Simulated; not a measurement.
Run this with the program through its Python package and show what comes out.

Script `run_conformers.py`:
```python
"""Conformer energies of C4H7FO."""

import logging
import sys

import dft as az
from rdkit import Chem
from rdkit.Chem import AllChem

logging.basicConfig(stream=sys.stdout, format="%(levelname)s:%(name)s:%(message)s")
log = logging.getLogger("run")
log.setLevel(logging.INFO)

BASIS_SET = "def2-SVP"
FUNCTIONAL = "pbe"
VDW = "d3bj"

rd = Chem.AddHs(Chem.MolFromSmiles("C=CC(F)OC"))
ids = list(AllChem.EmbedMultipleConfs(rd, numConfs=20, randomSeed=753, pruneRmsThresh=0.4))
field = [energy for _, energy in AllChem.MMFFOptimizeMoleculeConfs(rd)]
distinct = {round(e, 2): i for i, e in zip(ids, field)}
chosen = sorted(distinct.items())[:3]
found = []
for force_field, index in chosen:
    system = az.Crystal.molecule()
    for atom, xyz in zip(rd.GetAtoms(), rd.GetConformer(index).GetPositions()):
        system = system.atom(atom.GetSymbol(), xyz.round(5).tolist())
    model = system.calculation().basis(gaussian=BASIS_SET).functional(FUNCTIONAL, dispersion=VDW)
    found.append(model.run(threads=1).report["free_energy_ev"])
log.info("conformer   MMFF (kcal/mol)   this level (kJ/mol)")
for (force_field, index), e in zip(chosen, found):
    log.info(f"{index:9d} {force_field - chosen[0][0]:17.2f} {96.485332 * (e - min(found)):17.3f}")
```

```console
$ python run_conformers.py
INFO:run:conformer   MMFF (kcal/mol)   this level (kJ/mol)
INFO:run:        4              0.00             0.094
INFO:run:        0              1.05             0.000
INFO:run:        2              1.07             2.007
```

Caveats:
- The settings weren't tested for convergence.
- The conformers keep their force-field geometries.
- It ran for 3.6 s on 1 thread of AMD EPYC 9R45 (Zen 5), on a shared host, peak memory 0.27 GiB.

(Lines on the test bed's own set-up are left out of the output.)
